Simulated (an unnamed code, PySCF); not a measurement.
Atom: S, charge 0, multiplicity 3.

Property: ionisation energy (to the quartet state of charge +1; each state is the SCF solution reached for its spin), in eV. Valence correlation only, unless marked. Open shells are spin-unrestricted. Spin-orbit coupling is left out. Non-relativistic. Basis-set limits of correlation are two-point, X^-3; Hartree-Fock from the larger set. [CCSD(T)-MP2]/basis is that difference in the basis named.

Measured: 10.36 eV (NIST ASD by pymatgen's periodic table); it holds spin-orbit and relativistic effects, which these rows lack, and core correlation, which the frozen-core levels lack.

| level | program | ionisation energy (eV) | error against measurement |
|---|---|---|---|
| HF/aug-cc-pV(D+d)Z | unnamed code | 9.23 | -1.13 |
| B3LYP/def2-TZVPD | unnamed code | 10.56 | 0.20 |
| M06-2X/def2-TZVPD | PySCF | 10.41 | 0.05 |
| MP2/aug-cc-pV(Q+d)Z | unnamed code | 10.10 | -0.26 |
| RI-MP2/def2-TZVPPD | unnamed code | 9.97 | -0.39 |
| RI-MP2/def2-QZVPPD | unnamed code | 10.08 | -0.28 |
| RI-MP2/CBS(aug-cc-pV(T+d)Z,aug-cc-pV(Q+d)Z) | unnamed code | 10.17 | -0.19 |
| CCSD/aug-cc-pV(D+d)Z | unnamed code | 9.81 | -0.55 |
| CCSD/aug-cc-pV(Q+d)Z | unnamed code | 10.21 | -0.15 |
| CCSD/CBS(aug-cc-pV(T+d)Z,aug-cc-pV(Q+d)Z) | unnamed code | 10.29 | -0.07 |
| CCSD(T)/aug-cc-pV(Q+d)Z | unnamed code | 10.26 | -0.10 |
| RI-MP2/CBS(def2-TZVPPD,def2-QZVPPD)+[CCSD(T)-MP2]/def2-TZVPPD | unnamed code | 10.31 | -0.05 |
| RI-MP2/CBS(def2-TZVPPD,def2-QZVPPD)+[CCSD(T)-MP2]/def2-QZVPPD | unnamed code | 10.32 | -0.04 |
| CCSD(T)/CBS(def2-TZVPPD,def2-QZVPPD) | unnamed code | 10.34 | -0.02 |
| CCSD(T)/CBS(aug-cc-pV(T+d)Z,aug-cc-pV(Q+d)Z) | unnamed code | 10.34 | -0.02 |

The unnamed code is a quantum-chemistry and plane-wave program.
